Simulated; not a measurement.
Input file:

```yaml
crystal:
  periodic: [false, false, false]
  atoms:
    - {symbol: Si, position_ang: [0.000000, 0.000000, 0.101712]}
    - {symbol: B, position_ang: [0.000000, 0.000000, -1.719288]}
    - {symbol: H, position_ang: [0.000000, 0.000000, 1.617577]}
basis:
  gaussian: {orbitals: def2-SVP}
magnetization: {spin_polarized: false}
hamiltonian: {pseudopotentials: {relativity: scalar}}
correlation: {method: ccsdt_q_b, electrons: outside_noble_gas}
output: {forces: true}
```

```sh
$ dft run in.yaml --threads 1 --pin off --events-out ev --progress --plain --max-ram 2393MiB
```

Output:

```
582 factors; integrals over basis functions are off by at most 1.8e-7 eV
mean field evaluation 1: about -8553.5766 eV, gradient 9.3e0 eV
mean field evaluation 2: about -8553.5768 eV, gradient 9.3e0 eV
mean field evaluation 4: about -8554.1250 eV, gradient 1.7e0 eV
mean field evaluation 8: about -8554.1724 eV, gradient 8.9e-2 eV
mean field evaluation 16: about -8554.1585 eV, gradient 7.0e-1 eV
mean field evaluation 32: about -8554.1725 eV, gradient 2.2e-4 eV
mean field evaluation 64: about -8552.5426 eV, gradient 9.2e-2 eV
mean field evaluation 96: about -8544.1215 eV, gradient 7.7e-4 eV
mean field evaluation 128: about -8552.5427 eV, gradient 1.1e-2 eV
mean field evaluation 160: about -8554.1725 eV, gradient 2.0e-2 eV
mean field -8554.17252889 eV, -314.3600422103 hartree, gradient 3.0e-6 eV, S^2 0.000000; 7 other end points of the search recorded, 0 dependent functions left out; unrestricted orbitals would lower it
...
cycle  25  -5.47500715 eV  change   -3.5e-6 eV  update   6.1e-6
cycle  26  -5.47501110 eV  change   -4.0e-6 eV  update   4.1e-6
cycle  27  -5.47501486 eV  change   -3.8e-6 eV  update   2.9e-6
cycle  28  -5.47501939 eV  change   -4.5e-6 eV  update   1.9e-6
cycle  29  -5.47502409 eV  change   -4.7e-6 eV  update   1.4e-6
cycle  30  -5.47502526 eV  change   -1.2e-6 eV  update   8.6e-7
cycle  31  -5.47502715 eV  change   -1.9e-6 eV  update   5.9e-7
cycle  32  -5.47502784 eV  change   -6.9e-7 eV  update   4.4e-7
cycle  33  -5.47502920 eV  change   -1.4e-6 eV  update   4.3e-7
cycle  34  -5.47502839 eV  change    8.1e-7 eV  update   3.7e-7
perturbative correction -0.06191115 eV, -0.0022751927 hartree
WARN: in the space of 8 natural orbitals, full CI finds another state of this spin 0.113 eV below this run's state, or below the method's energy where it doesn't find this run's state
the calculation of the forces begins
Total energy: -8559.70946843 eV, -314.5635209852 hartree
Relativity: scalar
Atom 0 at     0.000000     0.000000     0.101712 Å, force     0.000000     0.000000     4.168476 eV/Å
Atom 1 at     0.000000     0.000000    -1.719288 Å, force    -0.000000    -0.000000    -4.219711 eV/Å
Atom 2 at     0.000000     0.000000     1.617577 Å, force    -0.000000    -0.000000     0.051235 eV/Å
Dipole moment:     0.000000     0.000000     0.654593 e Å
```

Forces (eV/Å):
```
Si   0.000  0.000  4.168
B    0.000  0.000 -4.220
H    0.000  0.000  0.051
```

Ran on 1 thread of Arm Neoverse V1, shared host: 24 s wall, 0.39 GiB peak host memory.
